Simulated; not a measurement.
The first iterations of a band of CH4BCl + H2 (9 atoms, charge 0, multiplicity 1).

Method: RKS PBE0-D4/cc-pVDZ.

| Item | Value |
| --- | --- |
| movable images | 7 |
| climbing image | yes |
| spring | 5.0 eV/Å² |
| optimiser | quadratic models (default) |
| start path | through a guess of the saddle point |
| force threshold | 0.05 eV/Å |
| iteration limit | 60 |
| end points | relaxed |

Initial state:

```xyz
9
Properties=species:S:1:pos:R:3
B -0.215 0.493 0.224
Cl -0.339 0.643 1.978
H 0.887 0.658 -0.236
C -1.461 0.199 -0.653
H -2.380 -0.026 -0.094
H -1.645 1.086 -1.289
H -1.244 -0.620 -1.360
H 0.534 -2.707 0.214
H 0.506 -2.396 0.910
```

Final state:

```xyz
9
Properties=species:S:1:pos:R:3
B -0.027 -0.452 -0.453
Cl -0.078 -0.205 2.294
H 0.949 0.260 -0.526
C -1.446 0.092 -0.805
H -2.281 -0.485 -0.380
H -1.593 1.165 -0.613
H -1.516 -0.036 -1.907
H 0.152 -1.644 -0.306
H 0.482 -1.366 2.391
```

| iteration | highest image above the first end (eV) | largest band force component (eV/Å) |
| --- | --- | --- |
| 1 | 2.359 | 5.565 |
| 2 | 1.416 | 1.718 |
| 3 | 1.105 | 1.908 |
| 4 | 1.132 | 1.422 |

Q: Does the band converge within its limit, and where does its top end?

A: It converged. It ended after 12 iterations with the highest image 1.024 eV above the first end. A vibrational analysis at the climbing image gives one clearly imaginary mode, 571i cm⁻¹: a first-order saddle point. The orbitals stay closed-shell, which can raise the energy where a bond breaks towards radicals; this wasn't checked here.

Time of the run: 4 min on 1 thread of Arm Neoverse V1, with other jobs on the host, peak memory 0.14 GiB.
